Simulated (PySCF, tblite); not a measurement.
# I₂: changes of charge, part 2 of 2

tblite 0.8.0 and PySCF 2.14.0. Atoms count from 0. Earlier steps stand in the parts before.

### 19 Single point (I₂): wB97X-D3(BJ)/ma-def2-TZVP

Geometry: PBE0-D3(BJ)/ma-def2-SVP, that of another charge or spin state.

Job settings and geometry (Å):

```
{"job": {"kind": "sp", "xc": "wB97X", "basis": "ma-def2-TZVP", "d3": "d3bj", "grid": 2}, "charge": 0, "multiplicity": 1}
I      1.637007    -0.053359     0.050810
I     -1.631602     0.055921    -0.079100
```

What it wrote:

```text
coarse grid: 16056 points
cycle   1  E = -593.4305858040  dE = -8.305e+01  |g| = 3.962e+00  |ddm| = 2.669e+01
cycle   2  E = -594.7822453675  dE = -1.352e+00  |g| = 2.793e+00  |ddm| = 8.778e+00
cycle   3  E = -595.5560526719  dE = -7.738e-01  |g| = 1.681e-01  |ddm| = 2.445e+00
cycle   4  E = -595.5578133572  dE = -1.761e-03  |g| = 1.416e-01  |ddm| = 1.790e-01
cycle   5  E = -595.5600002452  dE = -2.187e-03  |g| = 6.680e-03  |ddm| = 6.608e-02
cycle   6  E = -595.5600178623  dE = -1.762e-05  |g| = 1.279e-03  |ddm| = 1.401e-02
cycle   7  E = -595.5600185935  dE = -7.311e-07  |g| = 2.363e-04  |ddm| = 3.194e-03
final grid: 28088 points
cycle   8  E = -595.5600412382  dE = -3.831e-08  |g| = 1.709e-04  |ddm| = 5.273e-04
cycle   9  E = -595.5600412407  dE = -2.515e-09  |g| = 1.677e-04  |ddm| = 2.297e-04
cycle  10  E = -595.5600412437  dE = -3.068e-09  |g| = 1.109e-05  |ddm| = 7.658e-05
converged SCF energy = -595.5600412437
```

Run time: 2.2 s. Hardware: 1 thread of Arm Neoverse V1, shared host.

### 20 Single point (I2− (doublet), [I-].[I]): wB97X-D3(BJ)/ma-def2-TZVP

Geometry: PBE0-D3(BJ)/ma-def2-SVP.

Job settings and geometry (Å):

```
{"job": {"kind": "sp", "xc": "wB97X", "basis": "ma-def2-TZVP", "d3": "d3bj", "grid": 2}, "charge": -1, "multiplicity": 2}
I      1.637007    -0.053359     0.050810
I     -1.631602     0.055921    -0.079100
```

What it wrote:

```text
final grid: 28088 points
cycle   1  E = -595.6963039030  dE = -2.096e-02  |g| = 1.266e-01  |ddm| = 5.003e-01
cycle   2  E = -595.6987962057  dE = -2.492e-03  |g| = 1.048e-01  |ddm| = 2.542e-01
cycle   3  E = -595.7014158705  dE = -2.620e-03  |g| = 1.098e-02  |ddm| = 7.761e-02
cycle   4  E = -595.7014584349  dE = -4.256e-05  |g| = 3.329e-03  |ddm| = 1.364e-02
cycle   5  E = -595.7014685588  dE = -1.012e-05  |g| = 6.476e-04  |ddm| = 1.042e-02
cycle   6  E = -595.7014691344  dE = -5.757e-07  |g| = 1.105e-04  |ddm| = 2.907e-03
cycle   7  E = -595.7014691620  dE = -2.760e-08  |g| = 3.511e-05  |ddm| = 5.608e-04
cycle   8  E = -595.7014691644  dE = -2.354e-09  |g| = 5.742e-06  |ddm| = 1.647e-04
converged SCF energy = -595.7014691644
```

Run time: 2.9 s. Hardware: 1 thread of Arm Neoverse V1, shared host.

### 21 Single point (I₂+ (doublet)): wB97X-D3(BJ)/def2-SVP

Geometry: PBE0-D3(BJ)/ma-def2-SVP, that of another charge or spin state.

Job settings and geometry (Å):

```
{"job": {"kind": "sp", "xc": "wB97X", "basis": "def2-SVP", "d3": "d3bj", "grid": 2}, "charge": 1, "multiplicity": 2}
I      1.343683    -0.024619     0.017238
I     -1.338278     0.027181    -0.045528
```

What it wrote:

```text
coarse grid: 16056 points
cycle   1  E = -593.9032752506  dE = -6.134e+01  |g| = 2.236e+00  |ddm| = 7.764e+00
cycle   2  E = -595.0574558278  dE = -1.154e+00  |g| = 8.358e-01  |ddm| = 4.221e+00
cycle   3  E = -595.2241021359  dE = -1.666e-01  |g| = 4.577e-02  |ddm| = 8.609e-01
cycle   4  E = -595.2254375521  dE = -1.335e-03  |g| = 1.464e-02  |ddm| = 9.586e-02
cycle   5  E = -595.2255841397  dE = -1.466e-04  |g| = 1.662e-03  |ddm| = 1.661e-02
cycle   6  E = -595.2255876659  dE = -3.526e-06  |g| = 3.074e-04  |ddm| = 3.880e-03
final grid: 28088 points
cycle   7  E = -595.2255713827  dE = -9.975e-08  |g| = 1.138e-04  |ddm| = 5.541e-04
cycle   8  E = -595.2255713953  dE = -1.261e-08  |g| = 4.041e-05  |ddm| = 1.904e-04
cycle   9  E = -595.2255713970  dE = -1.732e-09  |g| = 1.527e-05  |ddm| = 6.828e-05
converged SCF energy = -595.2255713970
```

Wall time 1.5 s (1 thread of Arm Neoverse V1, shared host).

Energy -595.225571 Eh. This run belongs to a set with a faulty input, which the set's summary names.

### 22 Single point (I2): wB97X-D3(BJ)/def2-SVP

Geometry: PBE0-D3(BJ)/ma-def2-SVP, that of another charge or spin state.

Job settings and geometry (Å):

```
{"job": {"kind": "sp", "xc": "wB97X", "basis": "def2-SVP", "d3": "d3bj", "grid": 2}, "charge": 0, "multiplicity": 1}
I      1.294419    -0.087893     0.103485
I     -1.283493     0.092991    -0.160072
```

What it wrote:

```text
coarse grid: 16056 points
cycle   1  E = -593.9348207182  dE = -6.133e+01  |g| = 3.341e+00  |ddm| = 1.103e+01
cycle   2  E = -595.2882851668  dE = -1.353e+00  |g| = 1.465e+00  |ddm| = 6.982e+00
cycle   3  E = -595.5844972329  dE = -2.962e-01  |g| = 9.589e-02  |ddm| = 1.639e+00
cycle   4  E = -595.5872705366  dE = -2.773e-03  |g| = 2.994e-02  |ddm| = 1.934e-01
cycle   5  E = -595.5875623737  dE = -2.918e-04  |g| = 2.502e-03  |ddm| = 3.285e-02
cycle   6  E = -595.5875656801  dE = -3.306e-06  |g| = 4.360e-04  |ddm| = 5.721e-03
final grid: 28088 points
cycle   7  E = -595.5876417525  dE = -7.697e-08  |g| = 1.680e-04  |ddm| = 9.991e-04
cycle   8  E = -595.5876417589  dE = -6.473e-09  |g| = 6.238e-05  |ddm| = 2.631e-04
converged SCF energy = -595.5876417589
```

Run time: 0.87 s. Hardware: 1 thread of Arm Neoverse V1, shared host.

Energy -595.587642 Eh. This run belongs to a set with a faulty input, which the set's summary names.

### 23 Single point (I₂+ (doublet), I[I+]): wB97X-D3(BJ)/def2-SVP

Geometry: PBE0-D3(BJ)/ma-def2-SVP.

Job settings and geometry (Å):

```
{"job": {"kind": "sp", "xc": "wB97X", "basis": "def2-SVP", "d3": "d3bj", "grid": 2}, "charge": 1, "multiplicity": 2}
I      1.294419    -0.087893     0.103485
I     -1.283493     0.092991    -0.160072
```

What it wrote:

```text
final grid: 28088 points
cycle   1  E = -595.2277074681  dE = -1.542e-02  |g| = 6.856e-02  |ddm| = 4.677e-01
cycle   2  E = -595.2292059086  dE = -1.498e-03  |g| = 2.973e-02  |ddm| = 1.171e-01
cycle   3  E = -595.2295772937  dE = -3.714e-04  |g| = 2.433e-03  |ddm| = 3.733e-02
cycle   4  E = -595.2295835800  dE = -6.286e-06  |g| = 8.410e-04  |ddm| = 5.078e-03
cycle   5  E = -595.2295843198  dE = -7.398e-07  |g| = 1.068e-04  |ddm| = 1.715e-03
cycle   6  E = -595.2295843372  dE = -1.749e-08  |g| = 1.228e-05  |ddm| = 3.154e-04
cycle   7  E = -595.2295843375  dE = -2.318e-10  |g| = 1.218e-06  |ddm| = 3.622e-05
converged SCF energy = -595.2295843375
```

Run time: 1.2 s. Hardware: 1 thread of Arm Neoverse V1, shared host.

Energy -595.229584 Eh. This run belongs to a set with a faulty input, which the set's summary names.

### 24 Single point (I2− (doublet)): wB97X-D3(BJ)/def2-SVP

Geometry: PBE0-D3(BJ)/ma-def2-SVP, that of another charge or spin state.

Job settings and geometry (Å):

```
{"job": {"kind": "sp", "xc": "wB97X", "basis": "def2-SVP", "d3": "d3bj", "grid": 2}, "charge": -1, "multiplicity": 2}
I      1.343683    -0.024619     0.017238
I     -1.338278     0.027181    -0.045528
```

What it wrote:

```text
coarse grid: 16056 points
cycle   1  E = -593.5786030015  dE = -6.101e+01  |g| = 2.496e+00  |ddm| = 7.821e+00
cycle   2  E = -595.1603756479  dE = -1.582e+00  |g| = 1.266e+00  |ddm| = 6.111e+00
cycle   3  E = -595.6459725711  dE = -4.856e-01  |g| = 7.608e-02  |ddm| = 1.981e+00
cycle   4  E = -595.6494732694  dE = -3.501e-03  |g| = 2.315e-02  |ddm| = 1.608e-01
cycle   5  E = -595.6498269716  dE = -3.537e-04  |g| = 2.646e-03  |ddm| = 3.627e-02
cycle   6  E = -595.6498347860  dE = -7.814e-06  |g| = 5.132e-04  |ddm| = 1.005e-02
final grid: 28088 points
cycle   7  E = -595.6498210768  dE = -2.565e-07  |g| = 2.117e-04  |ddm| = 1.323e-03
cycle   8  E = -595.6498211080  dE = -3.119e-08  |g| = 8.616e-05  |ddm| = 5.353e-04
cycle   9  E = -595.6498211123  dE = -4.301e-09  |g| = 2.492e-05  |ddm| = 1.598e-04
converged SCF energy = -595.6498211123
```

Run time: 1.5 s. Hardware: 1 thread of Arm Neoverse V1, shared host.

Energy -595.649821 Eh. This run belongs to a set with a faulty input, which the set's summary names.

### 25 Single point (I2): wB97X-D3(BJ)/def2-SVP

Geometry: PBE0-D3(BJ)/ma-def2-SVP, that of another charge or spin state.

Job settings and geometry (Å):

```
{"job": {"kind": "sp", "xc": "wB97X", "basis": "def2-SVP", "d3": "d3bj", "grid": 2}, "charge": 0, "multiplicity": 1}
I      1.637007    -0.053359     0.050810
I     -1.631602     0.055921    -0.079100
```

What it wrote:

```text
coarse grid: 16056 points
cycle   1  E = -593.9192752910  dE = -6.147e+01  |g| = 3.310e+00  |ddm| = 1.083e+01
cycle   2  E = -595.3037687599  dE = -1.384e+00  |g| = 1.381e+00  |ddm| = 6.517e+00
cycle   3  E = -595.5398815155  dE = -2.361e-01  |g| = 5.281e-02  |ddm| = 1.438e+00
cycle   4  E = -595.5406785447  dE = -7.970e-04  |g| = 1.824e-02  |ddm| = 1.071e-01
cycle   5  E = -595.5407885747  dE = -1.100e-04  |g| = 1.942e-03  |ddm| = 2.266e-02
cycle   6  E = -595.5407904969  dE = -1.922e-06  |g| = 3.508e-04  |ddm| = 4.856e-03
final grid: 28088 points
cycle   7  E = -595.5408120816  dE = -5.277e-08  |g| = 1.309e-04  |ddm| = 7.295e-04
cycle   8  E = -595.5408120863  dE = -4.669e-09  |g| = 4.487e-05  |ddm| = 2.715e-04
converged SCF energy = -595.5408120863
```

It took 0.82 s on 1 thread of Arm Neoverse V1, shared host.

Energy -595.540812 Eh. This run belongs to a set with a faulty input, which the set's summary names.

### 26 Single point (I2− (doublet), [I-].[I]): wB97X-D3(BJ)/def2-SVP

Geometry: PBE0-D3(BJ)/ma-def2-SVP.

Job settings and geometry (Å):

```
{"job": {"kind": "sp", "xc": "wB97X", "basis": "def2-SVP", "d3": "d3bj", "grid": 2}, "charge": -1, "multiplicity": 2}
I      1.637007    -0.053359     0.050810
I     -1.631602     0.055921    -0.079100
```

What it wrote:

```text
final grid: 28088 points
cycle   1  E = -595.6748174532  dE = -1.714e-02  |g| = 7.971e-02  |ddm| = 4.932e-01
cycle   2  E = -595.6768719171  dE = -2.054e-03  |g| = 3.700e-02  |ddm| = 1.580e-01
cycle   3  E = -595.6773729309  dE = -5.010e-04  |g| = 2.386e-03  |ddm| = 4.618e-02
cycle   4  E = -595.6773795136  dE = -6.583e-06  |g| = 9.279e-04  |ddm| = 7.822e-03
cycle   5  E = -595.6773801863  dE = -6.728e-07  |g| = 1.255e-04  |ddm| = 1.940e-03
cycle   6  E = -595.6773802050  dE = -1.867e-08  |g| = 1.609e-05  |ddm| = 4.561e-04
cycle   7  E = -595.6773802054  dE = -3.931e-10  |g| = 1.854e-06  |ddm| = 6.766e-05
converged SCF energy = -595.6773802054
```

Run time: 1.1 s. Hardware: 1 thread of Arm Neoverse V1, shared host.

Energy -595.677380 Eh. This run belongs to a set with a faulty input, which the set's summary names.

### 27 Changes of charge: wB97X-D3(BJ)/ma-def2-TZVP

This step combines the energies above: geometries from PBE0-D3(BJ)/ma-def2-SVP, zero-point and thermal terms from PBE0-D3(BJ)/ma-def2-SVP.

Job settings and geometry (Å):

```
{"job": {"kind": "rx", "dirs": [1, -1], "geom": {"xc": "PBE0", "basis": "ma-def2-SVP", "d3": "d3bj", "grid": 1}, "hess": 1, "level": {"xc": "wB97X", "basis": "ma-def2-TZVP", "d3": "d3bj", "basis_products": "def2-SVP"}}, "charge": 0, "multiplicity": 1}
I      1.343683    -0.024619     0.017238
I     -1.338278     0.027181    -0.045528
```

Output (the driver's rows laid out field by field):

```text
ionisation and electron attachment, wB97X-D3(BJ)/ma-def2-TZVP // PBE0-D3(BJ)/ma-def2-SVP

row 1
  change                  oxidation
  charge                  1
  multiplicity            2
  vertical_ev             10.4999
  vertical_s2             0.754
  formula                 I2
  smiles                  I[I+]
  kept                    yes
  pieces                  1
  point_group             Dinfh
  adiabatic_electronic_ev 10.3907
  adiabatic_ev            10.3924
  free_energy_ev          10.378
  s2                      0.754
  bonds_moved             0 1 2.683 2.598
  vertical_back_ev        9.7432
  relaxation_parent_ev    0.6475
  relaxation_ion_ev       0.1092
  reorganisation_ev       0.7567

row 2
  change                  reduction
  charge                  -1
  multiplicity            2
  vertical_ev             1.0445
  vertical_s2             0.754
  formula                 I2
  smiles                  [I-].[I]
  kept                    no
  pieces                  2
  point_group             Dinfh
  adiabatic_electronic_ev 1.7945
  adiabatic_ev            1.802
  free_energy_ev          1.8399
  s2                      0.755
  bonds_moved             0 1 2.683 3.273
  vertical_back_ev        3.7162
  relaxation_parent_ev    1.9218
  relaxation_ion_ev       0.7499
  reorganisation_ev       2.6717
```

Run time: 9.4 s. Hardware: 1 thread of Arm Neoverse V1, shared host.

Diagnosis: the input is at fault (the products take a smaller basis than the parent), so its values are no properties of the molecule.

### 28 Outcome

What follows sums up all 2 parts.

| quantity | value |
| --- | --- |
| highest mode | 253 cm⁻¹, infrared intensity under 0.5 km/mol |
| zero-point energy (GFN2-xTB) | 0.4 kcal/mol |
| point group | Dinfh |
| rotational constants (main isotopes) | 1.11, 1.11 GHz |
| runs | 0 failed, 1 ended on unsound input |

In words: The one mode is real. GFN2-xTB is a fitted tight-binding method: band positions and strengths are rough. Its intensities can rank the bands wrongly. With PBE0/ma-def2-SVP, its start was all but relaxed already: 2 steps gained 1.7 meV. Steps that list no spin-orbit terms leave them out, which matters at and beside the heavy atoms.
